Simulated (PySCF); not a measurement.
C4H4N2, SMILES c1cnccn1. Atoms are numbered in the order given.

```xyz
10

C      0.0000    -1.1297    -0.6983
C      0.0000    -1.1297     0.6983
N      0.0000     0.0000     1.3991
C      0.0000     1.1297     0.6983
C      0.0000     1.1297    -0.6983
N      0.0000     0.0000    -1.3991
H      0.0000    -2.0717    -1.2583
H      0.0000    -2.0717     1.2583
H      0.0000     2.0717     1.2583
H      0.0000     2.0717    -1.2583
```

The structure is a stationary point at PBE0-D3(BJ)/def2-SVP.

All values below come from B3LYP/def2-TZVP (PySCF).

ESP charges are fitted to the potential on shells at 1.4 to 2.0 van der Waals radii. Atomic charges (e):

```json
[
 {"atom": "C1", "ESP fit": "0.17", "IAO": "-0.03", "Mulliken": "-0.02", "meta-Löwdin": "-0.01"},
 {"atom": "C2", "ESP fit": "0.17", "IAO": "-0.03", "Mulliken": "-0.02", "meta-Löwdin": "-0.01"},
 {"atom": "N3", "ESP fit": "-0.45", "IAO": "-0.26", "Mulliken": "-0.20", "meta-Löwdin": "-0.22"},
 {"atom": "C4", "ESP fit": "0.17", "IAO": "-0.03", "Mulliken": "-0.02", "meta-Löwdin": "-0.01"},
 {"atom": "C5", "ESP fit": "0.17", "IAO": "-0.03", "Mulliken": "-0.02", "meta-Löwdin": "-0.01"},
 {"atom": "N6", "ESP fit": "-0.45", "IAO": "-0.26", "Mulliken": "-0.20", "meta-Löwdin": "-0.22"},
 {"atom": "H7", "ESP fit": "0.06", "IAO": "0.16", "Mulliken": "0.13", "meta-Löwdin": "0.12"},
 {"atom": "H8", "ESP fit": "0.06", "IAO": "0.16", "Mulliken": "0.13", "meta-Löwdin": "0.12"},
 {"atom": "H9", "ESP fit": "0.06", "IAO": "0.16", "Mulliken": "0.13", "meta-Löwdin": "0.12"},
 {"atom": "H10", "ESP fit": "0.06", "IAO": "0.16", "Mulliken": "0.13", "meta-Löwdin": "0.12"}
]
```

Computed Mayer and Wiberg (Löwdin basis) orders of the bonds:
```csv
bond,Mayer,Wiberg
C1–C2,1.39,1.60
C2–N3,1.49,1.79
N3–C4,1.49,1.79
C4–C5,1.39,1.60
C1–N6,1.49,1.79
C5–N6,1.49,1.79
C1–H7,0.96,0.85
C2–H8,0.96,0.85
C4–H9,0.96,0.85
C5–H10,0.96,0.85
```
